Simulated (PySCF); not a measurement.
# One shape, several levels: Si2H4 (SMILES [SiH][SiH3])

Wanted: a comparison of 6 runs (UB2PLYP/STO-6G, UB3LYP/STO-6G, UM06-2X/STO-6G, ROCCSD(T)/STO-6G, UCCSD(T)/STO-6G, FCI/STO-6G) of Si2H4. Input form: a Python script.

Program for the calculation: PySCF 2.14.0.

4 further runs of the same task are left out: 4 set aside as unsound or not needed.

## 1. The molecule

Si2H4: 6 atoms, total charge 0, spin state triplet. As SMILES, `[SiH][SiH3]`. The Si2–H6 distance was set to 1.768 Å, away from the relaxed value.

Bond lengths: Si1–Si2 2.254 Å, Si1–H3 1.473 Å, Si2–H4 1.467 Å, Si2–H5 1.474 Å. Angles: Si1–Si2–H4 105.5°, Si1–Si2–H5 115.5°, Si2–Si1–H3 128.8°, H4–Si2–H5 107.9°. A long bond or contact: Si2–H6 1.768 Å.

## 2. A single-point energy at UB2PLYP/STO-6G (run 1)

run.py

```python
from pyscf import gto, dft, mp

molecule = gto.M(
    atom='''
Si     0.404489    -1.745052     0.060257
Si    -0.218361     0.354098    -0.472753
H      1.509699    -2.186992     0.928667
H     -1.374761     0.206898    -1.363103
H      0.796689     1.156158    -1.178183
H     -0.708920     1.369020     0.889660
''',
    verbose=3,
    max_memory=1860,
    spin=2,
    basis='sto-6g',
    charge=0,
)

calc0 = dft.UKS(molecule)
calc0.xc = '0.53*HF + 0.47*B88, 0.73*LYP'
calc0.conv_tol = 1e-10
calc0.grids.level = 5
calc0.kernel()
if not calc0.converged:
    calc0 = calc0.newton().run(calc0.mo_coeff, calc0.mo_occ)

pt = mp.MP2(calc0, frozen=10).run()
energy = calc0.e_tot + 0.27 * pt.e_corr
print('PT2 part  %.8f' % (0.27 * pt.e_corr))
print('Final energy', energy)
```

Launch:

```console
OMP_NUM_THREADS=1 python run.py
```

What it wrote:

```text
WARN: HOMO -0.0364277814819536 >= LUMO -0.121040622746622

converged SCF energy = -578.788162782899  <S^2> = 2.0038099  2S+1 = 3.0025389
E(UMP2) = -578.873112211556  E_corr = -0.0849494286571914
E(SCS-UMP2) = -578.886568159831  E_corr = -0.0984053769322785
PT2 part  -0.02293635
Final energy -578.8110991286363
```

It took 7.5 s on 1 thread of Arm Neoverse V1, shared host; peak memory 0.21 GiB.

## 3. The energy at UB3LYP/STO-6G (run 2)

run.py

```python
from pyscf import gto, dft

mol = gto.M(
    atom=[
    ('Si', (0.404489, -1.745052, 0.060257)),
    ('Si', (-0.218361, 0.354098, -0.472753)),
    ('H', (1.509699, -2.186992, 0.928667)),
    ('H', (-1.374761, 0.206898, -1.363103)),
    ('H', (0.796689, 1.156158, -1.178183)),
    ('H', (-0.708920, 1.369020, 0.889660)),
],
    verbose=3,
    max_memory=1860,
    spin=2,
    basis='sto-6g',
)

mf = dft.UKS(mol, xc='b3lyp')
mf.grids.level = 5
mf.conv_tol = 1e-10
mf.kernel()
if not mf.converged:
    mf = mf.newton().run(mf.mo_coeff, mf.mo_occ)

etot = mf.e_tot
print('Final energy', etot)
```

Launch:

```console
OMP_NUM_THREADS=1 python run.py
```

What it wrote:

```text
WARN: HOMO -0.0745580458438215 >= LUMO -0.146494679879961

converged SCF energy = -579.129294073766  <S^2> = 2.0021129  2S+1 = 3.0014083
Final energy -579.1292940737663
```

It took 6.9 s on 1 thread of Arm Neoverse V1, shared host; peak memory 0.21 GiB.

Runs 3 to 5 aren't shown in full; the table further down has their settings and results.

## 4. A single-point energy at FCI/STO-6G (run 6)

input.xyz

```xyz
6

Si     0.404489    -1.745052     0.060257
Si    -0.218361     0.354098    -0.472753
H      1.509699    -2.186992     0.928667
H     -1.374761     0.206898    -1.363103
H      0.796689     1.156158    -1.178183
H     -0.708920     1.369020     0.889660
```

run.py

```python
from pyscf import gto, scf, mcscf

molecule = gto.M(
    atom='input.xyz',
    spin=2,
    basis='sto-6g',
    verbose=4,
    max_memory=1860,
)

mf = scf.ROHF(molecule)
mf.conv_tol = 1e-10
mf.kernel()
if not mf.converged:
    mf = mf.newton().run(mf.mo_coeff, mf.mo_occ)

cas = mcscf.CASCI(mf, mf.mo_coeff.shape[-1] - 10, (molecule.nelec[0] - 10, molecule.nelec[1] - 10))  # full CI above the frozen core
cas.fix_spin_(ss=2.0)
cas.kernel()
e_tot = cas.e_tot
print('E = %.10f Eh' % e_tot)
```

Launch:

```console
OMP_NUM_THREADS=1 python run.py
```

What it wrote:

```text
PySCF version 2.14.0

[INPUT] num. atoms = 6
[INPUT] num. electrons = 32
[INPUT] charge = 0
[INPUT] spin (= nelec alpha-beta = 2S) = 2
[INPUT] symmetry False subgroup None
[INPUT] Mole.unit = angstrom
[INPUT] Symbol           X                Y                Z      unit          X                Y                Z       unit  Magmom
[INPUT]  1 Si     0.404489000000  -1.745052000000   0.060257000000 AA    0.764373430399  -3.297670353125   0.113869227088 Bohr   0.0
[INPUT]  2 Si    -0.218361000000   0.354098000000  -0.472753000000 AA   -0.412642486286   0.669148241256  -0.893373694567 Bohr   0.0
[INPUT]  3 H      1.509699000000  -2.186992000000   0.928667000000 AA    2.852917640530  -4.132815916615   1.754926290921 Bohr   0.0
[INPUT]  4 H     -1.374761000000   0.206898000000  -1.363103000000 AA   -2.597921776733   0.390980555720  -2.575891349573 Bohr   0.0
[INPUT]  5 H      0.796689000000   1.156158000000  -1.178183000000 AA    1.505524016454   2.184821976725  -2.226443194618 Bohr   0.0
[INPUT]  6 H     -0.708920000000   1.369020000000   0.889660000000 AA   -1.339664644227   2.587072859052   1.681213743981 Bohr   0.0

nuclear repulsion = 75.4961395566962
number of shells = 14
number of NR pGTOs = 132
number of NR cGTOs = 22
basis = sto-6g
ecp = {}

******** <class 'pyscf.scf.rohf.ROHF'> ********
method = ROHF
initial guess = minao
damping factor = 0
level_shift factor = 0
DIIS = <class 'pyscf.scf.diis.CDIIS'>
diis_start_cycle = 1
diis_space = 8
diis_damp = 0
SCF conv_tol = 1e-10
SCF conv_tol_grad = None
SCF max_cycles = 50
direct_scf = True
direct_scf_tol = 1e-13
num. doubly occ = 15  num. singly occ = 2
Set gradient conv threshold to 1e-05
init E= -577.322110168801
  HOMO = 0.0202631699837326  LUMO = 0.244848837797811  gap/eV = 6.11129
cycle= 1 E= -577.94171419398  delta_E= -0.62  |g|= 0.134  |ddm|= 1.99
  HOMO = 0.0613892190861914  LUMO = 0.394871924668098  gap/eV = 9.07453
cycle= 2 E= -577.969448416422  delta_E= -0.0277  |g|= 0.0407  |ddm|= 0.399
  HOMO = 0.0614882088507867  LUMO = 0.399840007209212  gap/eV = 9.20702
cycle= 3 E= -577.972247924082  delta_E= -0.0028  |g|= 0.00816  |ddm|= 0.142
  HOMO = 0.0611760053719752  LUMO = 0.399111694130617  gap/eV = 9.19570
cycle= 4 E= -577.972345644416  delta_E= -9.77e-05  |g|= 0.00138  |ddm|= 0.0275
  HOMO = 0.0605408469336721  LUMO = 0.399774834265811  gap/eV = 9.23103
cycle= 5 E= -577.972346882491  delta_E= -1.24e-06  |g|= 0.000217  |ddm|= 0.00259
  HOMO = 0.0606359467568323  LUMO = 0.399744382063436  gap/eV = 9.22761
cycle= 6 E= -577.972346932593  delta_E= -5.01e-08  |g|= 5.26e-05  |ddm|= 0.000604
  HOMO = 0.060604457460313  LUMO = 0.399755674206638  gap/eV = 9.22877
cycle= 7 E= -577.972346936265  delta_E= -3.67e-09  |g|= 1.23e-05  |ddm|= 0.00017
  HOMO = 0.0606067898512098  LUMO = 0.399753729018412  gap/eV = 9.22866
cycle= 8 E= -577.972346936478  delta_E= -2.13e-10  |g|= 2.71e-06  |ddm|= 4e-05
  HOMO = 0.0606066126201736  LUMO = 0.399753643311331  gap/eV = 9.22866
cycle= 9 E= -577.972346936493  delta_E= -1.51e-11  |g|= 6.84e-07  |ddm|= 1.24e-05
  HOMO = 0.0606068108068141  LUMO = 0.399753462443431  gap/eV = 9.22865
Extra cycle  E= -577.972346936494  delta_E= -1.02e-12  |g|= 2.5e-07  |ddm|= 2.34e-06
converged SCF energy = -577.972346936494

******** <class 'pyscf.mcscf.casci.CASCI'> ********
CAS (7e+5e, 12o), ncore = 10, nvir = 0
natorb = False
canonicalization = True
sorting_mo_energy = False
******** <class 'pyscf.fci.addons.SpinPenaltyFCISolver'> ********
max. cycles = 200
conv_tol = 1e-08
davidson only = True
linear dependence = 1e-12
level shift = 0.001
max iter space = 12
nroots = 1
pspace_size = 400
spin = None
Density matrix diagonal elements [1.9818474  1.97286631 1.96923494 1.94842399 1.95610939 1.00055155
 0.99970597 0.05568978 0.04002346 0.02662509 0.02713185 0.02179028]
CASCI converged
CASCI E = -578.074052069649  E(CI) = -22.4159695455650  S^2 = 2.0000000
E = -578.0740520696 Eh
```

It took 14 s on 1 thread of Arm Neoverse V1, shared host; peak memory 0.25 GiB.

## 5. The series

| run | level | frozen core orbitals | integration grid | energy (Eh) | dipole moment (D) of the reference | HOMO energy (eV) | LUMO energy (eV) | wall time |
| --- | --- | --- | --- | --- | --- | --- | --- | --- |
| 1 | UB2PLYP/STO-6G | 10 | 5 | -578.811099 | 0.95 | -3.07 | 2.74 | 7.5 s |
| 2 | UB3LYP/STO-6G | – | 5 | -579.129294 | 0.90 | -1.64 | 0.63 | 6.9 s |
| 3 | UM06-2X/STO-6G | – | 5 | -579.033420 | 0.94 | -2.96 | 2.38 | 9.9 s |
| 4 | ROCCSD(T)/STO-6G | 10 | – | -578.073568 | 1.11 | – | – | 1.2 s |
| 5 | UCCSD(T)/STO-6G | 10 | – | -578.073585 | 1.09 | -5.27 | 6.13 | 1.4 s |
| 6 | FCI/STO-6G | 10 | – | -578.074052 | 1.11 | – | – | 14 s |

## 6. Outcome

```
                                           quantity          value
                                run 6: total energy  -578.07405 Eh
        run 6: dipole moment (Hartree–Fock density)         1.11 D
run 6: correlation energy (10 core orbitals frozen)     -101.7 mEh
```

**Reading.** Against full CI in this basis: ROCCSD(T) +0.5 mEh; UCCSD(T) +0.5 mEh. Over runs 1, 2, 3 the dipole moment (its size) runs from 0.90 D (UB3LYP/STO-6G) to 0.95 D (UB2PLYP/STO-6G). A double hybrid's value is that of its SCF part. Totals of different functionals can't be ranked against each other. In runs 1, 2, 3, 4, 5, 6 the basis is minimal, so the values are rough. All runs together took 41 s, the longest 14 s.
